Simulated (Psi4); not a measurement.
**CH3OS (SMILES [O]CS) at UPBE/def2-QZVPD (density fitting, sweep point 6)**

What is the energy change on altering one bond length of CH3OS at UPBE/def2-QZVPD (density fitting, sweep point 6)? 

The calculation is run with Psi4 1.11.

### Step 1. Starting point

CH3OS has 6 atoms, charge 0, and is taken as a doublet. SMILES: `[O]CS`. The shape is that of a GFN2-xTB optimisation. This is one conformer, not always the lowest.

Bond lengths: O1–C2 1.252 Å, C2–S3 1.936 Å, C2–H4 1.114 Å, C2–H5 1.114 Å, S3–H6 1.331 Å. Angles: O1–C2–S3 116.6°, O1–C2–H4 117.0°, O1–C2–H5 117.0°, S3–C2–H4 99.0°, S3–C2–H5 99.2°, C2–S3–H6 95.4°, H4–C2–H5 105.2°.

### Step 2. The energy at UPBE/def2-QZVPD (density fitting, sweep point 6)

File ch3os.dat:

```
memory 1600 mb

molecule geom {
  0 2
  O      0.748080     0.134510    -1.200400
  C      0.055100    -0.435820    -0.327570
  S     -0.493620     0.642700     1.183040
  H      0.529070    -1.279790     0.222880
  H     -0.942020    -0.818230    -0.644280
  H      0.103390     1.756620     0.766330
  symmetry c1
}

set basis def2-QZVPD
set reference uks
set puream true
set scf_type df
set dft_radial_points 99
set dft_spherical_points 590
set maxiter 150

energy_value, wavefunction = energy("pbe", return_wfn=True)
```

Run with:

```sh
$ psi4 ch3os.dat ch3os.out -n 1
```

ch3os.out, shortened:

```text
[...]
  Running in c1 symmetry.
[...]
  Nuclear repulsion =   98.216177587269470
[...]
  Multiplicity = 2
[...]
  Nalpha       = 17
  Nbeta        = 16
[...]
    Number of basis functions: 307
[...]
   @DF-UKS iter   1:  -512.46474883732208    2.09253e-01   3.52645e-03 ADIIS/DIIS
[...]
   @DF-UKS iter  13:  -513.02843048386512   -1.80128e-08   1.29126e-07 DIIS
[...]
   @S^2 Observed:                7.527901780E-01
[...]
    Orbital Energies [Eh]
    ---------------------
    Alpha Occupied:
       1A    -88.065151     2A    -18.774633     3A     -9.988961
       4A     -7.694447     5A     -5.714862     6A     -5.710847
       7A     -5.710063     8A     -0.974210     9A     -0.702050
      10A     -0.591920    11A     -0.463082    12A     -0.414815
      13A     -0.401353    14A     -0.355796    15A     -0.275327
      16A     -0.237320    17A     -0.236824
    Alpha Virtual:
      18A     -0.047941    19A     -0.016377    20A     -0.006839
      21A      0.013811    22A      0.014594    23A      0.039512
      24A      0.049296    25A      0.056545    26A      0.059488
[...]
  @DF-UKS Final Energy:  -513.02843048386512
   => Energetics <=
    Nuclear Repulsion Energy =             98.2161775872694705
    One-Electron Energy =                -901.5301692738675001
    Two-Electron Energy =                 330.7308208624736494
    DFT Exchange-Correlation Energy =     -40.4452596597407279
    Empirical Dispersion Energy =           0.0000000000000000
    VV10 Nonlocal Energy =                  0.0000000000000000
    Total Energy =                       -513.0284304838651224
[...]
 Multipole Moments:
 ------------------------------------------------------------------------------------
     Multipole            Electronic (a.u.)      Nuclear  (a.u.)        Total (a.u.)
 ------------------------------------------------------------------------------------
 L = 1.  Multiply by 2.5417464519 to convert [e a0] to [Debye]
 Dipole X            :         -0.1511722           -0.1431063           -0.2942785
 Dipole Y            :          0.7224849           -1.0755718           -0.3530869
 Dipole Z            :          0.6423717           -0.3301769            0.3121948
 Magnitude           :                                                    0.5556400
[...]
```

Run time: 68 s. Hardware: 1 thread of AMD EPYC 9R45 (Zen 5), shared host; peak memory 1.3 GiB.

### Step 3. The distorted shape

File input.dat:

```
memory 1.6 GB

molecule system {
  0 2
  O      1.302478     0.590785    -1.898682
  C      0.055100    -0.435820    -0.327570
  S     -0.493620     0.642700     1.183040
  H      0.529070    -1.279790     0.222880
  H     -0.942020    -0.818230    -0.644280
  H      0.103390     1.756620     0.766330
  symmetry c1
}

set reference uks
set puream true
set scf_type df
set dft_radial_points 99
set dft_spherical_points 590
set maxiter 150

e = energy('pbe/def2-QZVPD')
```

Run with:

```sh
$ psi4 input.dat output.dat -n 1
```

output.dat, shortened:

```text
[...]
  Running in c1 symmetry.
[...]
  Nuclear repulsion =   81.849747413078006
[...]
  Multiplicity = 2
[...]
  Nalpha       = 17
  Nbeta        = 16
[...]
    Number of basis functions: 307
[...]
   @DF-UKS iter   1:  -512.37704949723968   -2.70551e-01   2.95659e-03 DIIS/ADIIS
[...]
   @DF-UKS iter  16:  -512.87483522116372   -2.42133e-07   4.06422e-07 DIIS
[...]
   @S^2 Observed:                8.962467032E-01
[...]
    Orbital Energies [Eh]
    ---------------------
    Alpha Occupied:
       1A    -88.072660     2A    -18.841296     3A    -10.009426
       4A     -7.700324     5A     -5.722721     6A     -5.719313
       7A     -5.710958     8A     -0.858082     9A     -0.716431
      10A     -0.600434    11A     -0.408087    12A     -0.386114
      13A     -0.351521    14A     -0.343374    15A     -0.325886
      16A     -0.270146    17A     -0.229625
    Alpha Virtual:
      18A     -0.188437    19A     -0.051570    20A     -0.024341
      21A     -0.000232    22A      0.017338    23A      0.019502
      24A      0.035740    25A      0.048679    26A      0.049565
[...]
  @DF-UKS Final Energy:  -512.87483522116372
   => Energetics <=
    Nuclear Repulsion Energy =             81.8497474130780063
    One-Electron Energy =                -868.8477029415037123
    Two-Electron Energy =                 314.3252145903248902
    DFT Exchange-Correlation Energy =     -40.2020942830629266
    Empirical Dispersion Energy =           0.0000000000000000
    VV10 Nonlocal Energy =                  0.0000000000000000
    Total Energy =                       -512.8748352211637211
[...]
 Multipole Moments:
 ------------------------------------------------------------------------------------
     Multipole            Electronic (a.u.)      Nuclear  (a.u.)        Total (a.u.)
 ------------------------------------------------------------------------------------
 L = 1.  Multiply by 2.5417464519 to convert [e a0] to [Debye]
 Dipole X            :          0.1526173           -0.5407535           -0.3881362
 Dipole Y            :          1.0048645           -1.4028394           -0.3979749
 Dipole Z            :          0.2770002            0.1706725            0.4476727
 Magnitude           :                                                    0.7137539
[...]
```

It took 76 s on 1 thread of AMD EPYC 9R45 (Zen 5), shared host; peak memory 1.3 GiB.

### Step 4. Outcome

At UPBE/def2-QZVPD (density fitting, sweep point 6):

| quantity | value |
| --- | --- |
| first shape: total energy | -513.02843 Eh |
| first shape: dipole moment | 1.41 D |
| first shape: HOMO energy (highest over α and β) | -6.19 eV |
| first shape: LUMO energy (lowest over α and β) | -5.57 eV |
| first shape: ⟨S²⟩ | 0.753 |
| distorted shape: total energy | -512.87484 Eh |
| distorted shape: dipole moment | 1.81 D |
| distorted shape: HOMO energy (highest over α and β) | -6.25 eV |
| distorted shape: LUMO energy (lowest over α and β) | -5.56 eV |
| distorted shape: ⟨S²⟩ | 0.896 |
| energy change with the O1–C2 bond stretched from 1.252 to 2.254 Å | 4.180 eV |

**Reading.** With the O1–C2 bond stretched from 1.252 to 2.254 Å the energy rises by 4.18 eV (96 kcal/mol). The first shape isn't relaxed at this level, so the change isn't measured from a minimum. ⟨S²⟩ (distorted shape) is 0.90 where a pure doublet has 0.75: the reference is spin-contaminated.
